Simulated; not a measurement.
Input for the program: R-wB97M-V/def2-TZVPPD on C2H3N (SMILES CC#N). Files ending in .json are basis or fitting sets from the Basis Set Exchange.

Input:
```yaml
crystal:
  periodic: [false, false, false]
  atoms:
    - {symbol: C, position_ang: [1.21737006, 0.41426585, 3.35281748]}
    - {symbol: C, position_ang: [-0.14739081, -0.07362327, 3.26750662]}
    - {symbol: N, position_ang: [-1.22419923, -0.46222872, 3.15730383]}
    - {symbol: H, position_ang: [1.23766415, 1.40177345, 3.81398067]}
    - {symbol: H, position_ang: [1.82604227, -0.26752970, 3.94689517]}
    - {symbol: H, position_ang: [1.63097938, 0.47959744, 2.34487995]}
basis:
  gaussian:
    orbitals: def2-TZVPPD.json
hamiltonian:
  xc: {name: wB97M-V}
scf: {lower_state_search: off}
```

Question: What total energy does the run end on?

Answer: -132.7529 hartree.
